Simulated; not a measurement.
in.yaml

```yaml
crystal:
  periodic: [false, false, false]
  atoms:
    - {symbol: F, position_ang: [0.000000, 0.000000, 1.402006]}
    - {symbol: As, position_ang: [0.000000, 0.000000, -0.349279]}
    - {symbol: H, position_ang: [0.000000, 1.613159, -0.231823]}
    - {symbol: H, position_ang: [0.000000, -1.613159, -0.231823]}
basis:
  gaussian: {orbitals: cc-pVDZ}
magnetization: {spin_polarized: true, initial_magnetization: 0}
correlation: {method: ccsdt_q, electrons: outside_noble_gas}
```

```sh
$ dft run in.yaml --threads 1 --pin off --events-out ev --progress --plain --max-ram 2393MiB
```

Log:

```
973 factors; integrals over basis functions are off by at most 2.5e-7 eV
mean field evaluation 1: about -63526.2107 eV, gradient 1.9e1 eV
mean field evaluation 2: about -63526.2462 eV, gradient 1.9e1 eV
mean field evaluation 4: about -63527.6768 eV, gradient 1.0e0 eV
mean field evaluation 8: about -63527.6902 eV, gradient 1.2e-3 eV
mean field evaluation 16: about -63528.8381 eV, gradient 4.7e-1 eV
mean field evaluation 32: about -63528.9750 eV, gradient 3.0e0 eV
mean field evaluation 64: about -63529.3157 eV, gradient 1.3e0 eV
mean field evaluation 96: about -63526.8920 eV, gradient 7.4e-1 eV
mean field evaluation 128: about -63529.3426 eV, gradient 2.6e-1 eV
mean field evaluation 160: about -63527.6898 eV, gradient 8.3e-2 eV
...
mean field -63529.34409497 eV, -2334.6603337542 hartree, gradient 3.0e-6 eV, S^2 1.083448; 10 other end points of the search recorded, 0 dependent functions left out
determinant -63529.34409497 eV, -2334.6603337542 hartree, with singles and doubles -63537.81875004 eV, -2334.9717715836 hartree
determinant -63527.69017204 eV, -2334.5995532076 hartree, with singles and doubles -63536.83122205 eV, -2334.9354805992 hartree
determinant -63526.89039177 eV, -2334.5701618246 hartree, with singles and doubles -63536.13625610 eV, -2334.9099410717 hartree
15 core orbitals not correlated: weight in the atoms' cores, before any rotation towards them, 0.998 or more for the frozen orbitals, at most 0.002 for the correlated occupied ones
reference -63529.34409497 eV, -2334.6603337542 hartree; 7, 7 occupied and 29, 29 virtual orbitals, 973 factors
second order -7.79953506 eV of doubles, -0.00000000 eV of singles
...
cycle  19  -8.84319035 eV  change   -6.8e-5 eV  update   4.1e-5
cycle  20  -8.84328476 eV  change   -9.4e-5 eV  update   2.6e-5
cycle  21  -8.84333363 eV  change   -4.9e-5 eV  update   1.2e-5
cycle  22  -8.84334765 eV  change   -1.4e-5 eV  update   6.7e-6
cycle  23  -8.84335820 eV  change   -1.1e-5 eV  update   4.7e-6
cycle  24  -8.84336801 eV  change   -9.8e-6 eV  update   2.4e-6
cycle  25  -8.84336760 eV  change    4.1e-7 eV  update   1.1e-6
cycle  26  -8.84336950 eV  change   -1.9e-6 eV  update   7.0e-7
cycle  27  -8.84337077 eV  change   -1.3e-6 eV  update   4.6e-7
cycle  28  -8.84337084 eV  change   -6.6e-8 eV  update   2.4e-7
perturbative correction -0.08742431 eV, -0.0032127841 hartree
WARN: the results are in doubt because among natural orbitals full CI differs from the method by +0.702 eV
Total energy: -63538.27489012 eV, -2334.9885344224 hartree
In doubt: among natural orbitals full CI differs from the method by +0.702 eV
```

The determinant's ⟨S²⟩ is 1.08 against 0.00 for a pure state. The T1 diagnostic is 0.022.

Ran on 1 thread of Arm Neoverse V2, shared host: 33 s wall, 0.36 GiB peak host memory.
